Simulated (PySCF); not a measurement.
A species of formula C5H6 has this rotational fingerprint, computed with PBE0-D3(BJ)/def2-SVP geometry optimisation, gas phase (PySCF 2.14.0):

- Rotational constants: A = 8467, B = 8268, C = 4294 MHz
- Dipole components: |μa| = 0.00 D, |μb| = 0.55 D, |μc| = 0.00 D
- Inertial defect: -3.12 u·Å²
- κ: 0.90

Problem. Which candidate fits, each taken in the one conformer that was computed?
A. 1,2,3-pentatriene, `C=C=C=CC`
B. `C/C=C/C#C`
C. `C=CC#CC`
D. `[CH2:1]=[CH:2][C:3]1=[CH:4][CH2:5]1` with C1–C2–C3–C4 180°
E. `C1C=CC=C1`

Solution. E. It is C1=CCC=C1, a near-oblate asymmetric top, point group C2v. The candidates at the same level (rigid rotor, commonest isotopes):

```tsv
SMILES	A (MHz)	B (MHz)	C (MHz)	μa (D)	μb (D)	μc (D)	Δ (u·Å²)	point group	rotor
C=CC1=CC1	15587	3566	2960	0.43	0.42	0.00	-3.41	Cs	near-prolate asymmetric top
C1=CCC=C1	8467	8268	4294	0.00	0.55	0.00	-3.12	C2v	near-oblate asymmetric top
C#C/C=C/C	38333	2243	2147	1.10	0.15	0.00	-3.14	Cs	near-prolate asymmetric top
C=C=C=CC	30236	2197	2075	0.76	0.11	0.00	-3.15	Cs	near-prolate asymmetric top
C=CC#CC	34666	2117	2020	0.66	0.10	0.01	-3.19	–	near-prolate asymmetric top
```

`C=C=C=CC` has A 257 % too high; `C=CC#CC` has A 309 % too high; `C=CC1=CC1` has A 84 % too high; `C#C/C=C/C` has A 353 % too high. In the right answer the symmetry axis of this C2v structure is b, so μa and μc vanish by symmetry. No structure here is proved a minimum.

Run times: 5 timed runs behind this (PBE0-D3(BJ)/def2-SVP geometry optimisation; inputs of 11 atoms) needed 7 to 20 s of wall time each (median 13 s), on one thread of Arm Neoverse V1 (where recorded). Some hosts were shared with other jobs, which can slow a run.
